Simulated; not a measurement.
in.yaml

```yaml
crystal:
  periodic: [false, false, false]
  atoms:
    - {symbol: Ge, position_ang: [0.019165, 0.000000, 1.227623]}
    - {symbol: Ge, position_ang: [0.019165, 0.000000, -1.227623]}
    - {symbol: H, position_ang: [-0.690593, 1.252282, 1.800430]}
    - {symbol: H, position_ang: [-0.690593, -1.252282, 1.800430]}
    - {symbol: H, position_ang: [-0.690593, 1.252282, -1.800430]}
    - {symbol: H, position_ang: [-0.690593, -1.252282, -1.800430]}
basis:
  gaussian: {orbitals: cc-pVDZ}
total_charge: 1
magnetization: {spin_polarized: false, initial_magnetization: 1}
correlation: {method: full_ci, electrons: outside_noble_gas}
accuracy: high
scf: {omitted_lower_state_checks: [cluster_reference]}
```

```sh
$ dft run in.yaml --threads 1 --pin off --events-out ev --progress --plain --max-ram 2393MiB
```

How does this run end?

Refused. The input was made wrong on purpose (a method name that the input doesn't accept), so the run isn't a sound calculation of what was asked.
```
Error: YAML parse error: error: line 14 column 23: unknown variant `full_ci`, expected one of mp2, rpa, ccsd, ccsd_t, bccd, bccd_t, ccsdt, ccsdt_q, ccsdt_q_b, ccsdtq, fci, sc_nevpt2, fic_nevpt4_sd, fic_mrcisd_q, fic_mrcisd_q_relaxed
  --> <input>:14:23
   |
12 | total_charge: 1
13 | magnetization: {spin_polarized: false, initial_magnetization: 1}
14 | correlation: {method: full_ci, electrons: outside_noble_gas}
   |                       ^ unknown variant `full_ci`, expected one of mp2, rpa, ccsd, ccsd_t, bccd, bccd_t, ccsdt, ccsdt_q, ccsdt_q_b, ccsdtq, fci, sc_nevpt2, fic_nevpt4_sd, fic_mrcisd_q, fic_mrcisd_q_relaxed
15 | accuracy: high
16 | scf: {omitted_lower_state_checks: [cluster_reference]}
   |
```

Run time: the CCSD(T)/cc-pVDZ run behind this (6 atoms in its input) lasted 0.03 s of wall time on one thread of Arm Neoverse V2. The host was shared with other jobs. The program was a development build.
